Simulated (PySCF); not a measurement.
Method used: PySCF 2.14.0, delta-SCF UKS SCAN, pcX-2 on the ionised atom, pcseg-1 elsewhere, spin-free X2C. Geometries: PBE0-D3(BJ)/def2-SVP; isolated species, one conformer each. Kα1 is taken as the energy difference of the 1s-hole and 2p3/2-hole states at the ground state's geometry. Spin–orbit and ligand-field terms were added within each 2p shell after the spin-free SCF.

```csv
site,Cl 2p3/2 (eV)
chlorine in `ClC(CC)Cl`,206.21
chlorine in `ClC1=C[N-]N=C1`,201.75
chlorine in `C1(C=C1)Cl`,205.40
chlorine in `[H]/N=C\C(=C)Cl`,206.75
chlorine in `CC(C)(Cl)Cl`,205.98
chlorine in `S=BCl`,207.91
```

Q: What are the Cl 1s binding energies, and the Kα1 emission energies that follow?

A: 
```
                         site  bonded to  1s (eV)  2p3/2 (eV)  Kα1 = 1s − 2p3/2 (eV)
 chlorine in `ClC1=C[N-]N=C1`          C  2824.37      201.75                2622.62
     chlorine in `C1(C=C1)Cl`          C  2827.99      205.40                2622.59
    chlorine in `CC(C)(Cl)Cl`          C  2828.56      205.98                2622.58
      chlorine in `ClC(CC)Cl`          C  2828.79      206.21                2622.58
chlorine in `[H]/N=C\C(=C)Cl`          C  2829.37      206.75                2622.62
          chlorine in `S=BCl`          B  2830.54      207.91                2622.63
```

Ranges: 1s 6.17 eV, 2p3/2 6.16 eV, Kα1 0.05 eV. A straight-line fit of 1s on 2p3/2 has slope 1.00.

Time and hardware: 6 timed runs behind this (inputs of 3 to 11 atoms) took 6.5 to 37 s of wall time each (median 24 s), on one thread of Arm Neoverse V1 or Intel Xeon Platinum 8488C (where recorded). Some hosts were shared with other jobs, which can slow a run.
